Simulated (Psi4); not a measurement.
# [NO2]− (nitrite) at M06-L/2ZaPa-NR (sweep point 1)

Aim: the vertical ionisation energy of [NO2]− (nitrite) at M06-L/2ZaPa-NR (sweep point 1), from 2 runs. 

The calculation is run with Psi4 1.11.

## Step 1: The structure to begin with

[NO2]− has 3 atoms, charge -1, and is taken as a singlet. SMILES: `O=N[O-]`. Geometry: relaxed at PBE0-D4/def2-TZVPD.

Bond lengths: O1–N2 1.245 Å, N2–O3 1.245 Å. Angles: O1–N2–O3 116.8°.

## Step 2: The energy at M06-L/2ZaPa-NR (sweep point 1)

File input.in:

```
memory 1.6 GB

molecule {
  -1 1
  O      0.322840     0.992650     0.287620
  N      0.325750    -0.245400     0.151990
  O     -0.648590    -0.747260    -0.439610
  units angstrom
  symmetry c1
}

set basis 2ZaPa-NR
set reference rks
set puream true
set scf_type pk
set dft_radial_points 99
set dft_spherical_points 590

energy('m06-l')
```

Run with:

```
$ psi4 input.in input.out -n 1
```

input.out:

```text
[...]
  Running in c1 symmetry.
[...]
  Nuclear repulsion =   63.552463700874910
[...]
  Multiplicity = 1
[...]
  Nalpha       = 12
  Nbeta        = 12
[...]
    Number of basis functions: 54
[...]
   @RKS iter   1:  -204.97895527326136   -2.77795e-01   1.26439e-02 ADIIS/DIIS
[...]
   @RKS iter  10:  -205.18201944195039   -2.19646e-09   1.39986e-07 DIIS
[...]
    Orbital Energies [Eh]
    ---------------------
    Doubly Occupied:
       1A    -18.735313     2A    -18.735310     3A    -14.069770
       4A     -0.893686     5A     -0.726891     6A     -0.334943
       7A     -0.202527     8A     -0.193915     9A     -0.179446
      10A     -0.026732    11A      0.009694    12A      0.052866
[...]
  @RKS Final Energy:  -205.18201944195039
   => Energetics <=
    Nuclear Repulsion Energy =             63.5524637008749096
    One-Electron Energy =                -413.7403528974085702
    Two-Electron Energy =                 169.2097234064948168
    DFT Exchange-Correlation Energy =     -24.2038536519115581
    Empirical Dispersion Energy =           0.0000000000000000
    VV10 Nonlocal Energy =                  0.0000000000000000
    Total Energy =                       -205.1820194419503878
[...]
 Multipole Moments:
 ------------------------------------------------------------------------------------
     Multipole            Electronic (a.u.)      Nuclear  (a.u.)        Total (a.u.)
 ------------------------------------------------------------------------------------
 L = 1.  Multiply by 2.5417464519 to convert [e a0] to [Debye]
 Dipole X            :          0.1255140           -0.0026610            0.1228530
 Dipole Y            :         -0.0862500            0.0018292           -0.0844208
 Dipole Z            :         -0.0000000           -0.0000000           -0.0000000
 Magnitude           :                                                    0.1490628
[...]
```

Run time: 11 s. Hardware: 1 thread of Intel Xeon at 2.70GHz, shared host; peak memory 0.88 GiB.

## Step 3: Doublet neutral NO2, same level

File job.in:

```
memory 1.6 GB

molecule mol {
  0 2
  O      0.322840     0.992650     0.287620
  N      0.325750    -0.245400     0.151990
  O     -0.648590    -0.747260    -0.439610
  symmetry c1
}

set globals {
  basis 2ZaPa-NR
  reference uks
  puream true
  scf_type pk
  dft_radial_points 99
  dft_spherical_points 590
  maxiter 100
}

e_tot, wfn = energy('m06-l', return_wfn=True)
print_variables()
```

Run with:

```
$ psi4 -i job.in -o job.out -n 1
```

job.out:

```text
[...]
  Running in c1 symmetry.
[...]
  Nuclear repulsion =   63.552463700874910
[...]
  Multiplicity = 2
[...]
  Nalpha       = 12
  Nbeta        = 11
[...]
    Number of basis functions: 54
[...]
   @UKS iter   1:  -205.01258691531891   -3.11427e-01   8.79961e-03 ADIIS/DIIS
[...]
   @UKS iter  10:  -205.09379797368075   -5.97595e-09   1.93670e-07 DIIS
[...]
   @S^2 Observed:                7.535520033E-01
[...]
    Orbital Energies [Eh]
    ---------------------
    Alpha Occupied:
       1A    -19.090219     2A    -19.090215     3A    -14.425252
       4A     -1.237804     5A     -1.073587     6A     -0.671126
       7A     -0.536141     8A     -0.520263     9A     -0.518517
      10A     -0.348124    11A     -0.325235    12A     -0.298199
    Alpha Virtual:
      13A     -0.154633    14A      0.030436    15A      0.058344
      16A      0.070020    17A      0.080411    18A      0.144451
      19A      0.148587    20A      0.161141    21A      0.162001
      22A      0.167000    23A      0.211509    24A      0.224058
      25A      0.247509    26A      0.305818    27A      0.360112
[...]
  @UKS Final Energy:  -205.09379797368075
   => Energetics <=
    Nuclear Repulsion Energy =             63.5524637008749096
    One-Electron Energy =                -406.0891213139746583
    Two-Electron Energy =                 161.3072246938797321
    DFT Exchange-Correlation Energy =     -23.8643650544607340
    Empirical Dispersion Energy =           0.0000000000000000
    VV10 Nonlocal Energy =                  0.0000000000000000
    Total Energy =                       -205.0937979736807506
[...]
 Multipole Moments:
 ------------------------------------------------------------------------------------
     Multipole            Electronic (a.u.)      Nuclear  (a.u.)        Total (a.u.)
 ------------------------------------------------------------------------------------
 L = 1.  Multiply by 2.5417464519 to convert [e a0] to [Debye]
 Dipole X            :          0.1600176           -0.0026610            0.1573565
 Dipole Y            :         -0.1099819            0.0018292           -0.1081527
 Dipole Z            :         -0.0000000           -0.0000000           -0.0000000
 Magnitude           :                                                    0.1909400
[...]
```

Run time: 14 s. Hardware: 1 thread of Intel Xeon at 2.70GHz, shared host; peak memory 0.89 GiB.

## Step 4: What came out

Level: M06-L/2ZaPa-NR (sweep point 1).

| quantity | value |
| --- | --- |
| singlet [NO2]−: total energy | -205.18202 Eh |
| singlet [NO2]−: HOMO energy | 1.44 eV |
| singlet [NO2]−: LUMO energy | 4.67 eV |
| singlet [NO2]−: HOMO–LUMO gap (to an unbound level, set by the basis) | 3.23 eV |
| doublet neutral NO2: total energy | -205.09380 Eh |
| doublet neutral NO2: dipole moment | 0.49 D |
| doublet neutral NO2: HOMO energy (highest over α and β) | -7.99 eV |
| doublet neutral NO2: LUMO energy (lowest over α and β) | -6.41 eV |
| doublet neutral NO2: ⟨S²⟩ | 0.754 |
| vertical detachment energy (to the doublet neutral) | 2.401 eV |

**Reading.** Removing an electron at fixed nuclei costs 2.40 eV (55 kcal/mol). −ε(HOMO) before ionisation, -1.44 eV, is 3.84 eV below this ionisation energy. The HOMO (singlet [NO2]−) lies at positive energy, 1.44 eV, as semi-local functionals often give for anions; only total energies tell whether the electron is bound.
